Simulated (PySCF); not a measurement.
# EPR parameters of C5H

Compound: C5H (doublet state).
Numbering: `[CH:1]#[C:2][C:3]1[C:4]#[C:5]1` (hydrogens: H6 on C1)

The calculation used PySCF 2.14.0, UKS B3LYP, IGLO-III on C, pcH-1 on H, non-relativistic, mean-field spin-orbit, GIAO. Isolated species at its PBE0-D3(BJ)/def2-SVP geometry, gas phase. No stability test was run, so a lower SCF solution isn't excluded.

```
g1, g2, g3 : 2.00032, 2.00149, 2.00602
g_iso      : 2.00261
Form of g  : rhombic: the two nearest values differ by 21 % of g3 − g1
⟨S²⟩       : 0.7602 (exact 0.7500)
```

Hyperfine couplings atom by atom, in MHz; T1 to T3 are the principal values of the dipolar part; ρ(0) is the spin density at the nucleus:

```
atom  isotope  a_iso     T1     T2    T3  Mulliken spin population  ρ(0) (bohr⁻³)
  C1      13C   16.4  -16.5  -14.0  30.5                      0.20         0.0146
  C2      13C  -30.5  -11.8    1.0  10.8                     -0.11        -0.0272
  C3      13C   -2.6  -36.2  -32.1  68.3                      0.31        -0.0023
  C4      13C  404.0  -26.4  -25.2  51.7                      0.30         0.3594
  C5      13C  409.2  -27.0  -25.6  52.5                      0.31         0.3640
  H6       1H  -16.3   -7.7   -0.9   8.6                     -0.01        -0.0036
```

Largest spin populations (Mulliken): C3 (+0.31), C5 (+0.31), C4 (+0.30) and C1 (+0.20). Four atoms exceed +0.15.

The SMILES `C#C[C]1C#C1` draws the unpaired electron on C3, whose computed spin population is only +0.31.

Axes: g1 points within 1° of the C2–C3 bond, g2 points within 1° of the C4–C5 bond and g3 is normal to the molecular plane.

Under fast tumbling the dipolar parts average out, and these isotropic splittings remain: 1 × 1H (H6, I = 1/2, 2 lines) with 0.58 mT.

The 13C coupling of C4/C5 (mean 406.6 MHz) shows only in satellite lines or after enrichment, since that isotope makes up about 1.07 % of natural carbon.

The run took 18 s wall (with the writing of density and orbital grids) on Intel Xeon Platinum 8488C, one thread, no GPU, shared host with 96 logical CPUs at a one-minute load of 55, and the process peaked at 0.73 GiB of memory.
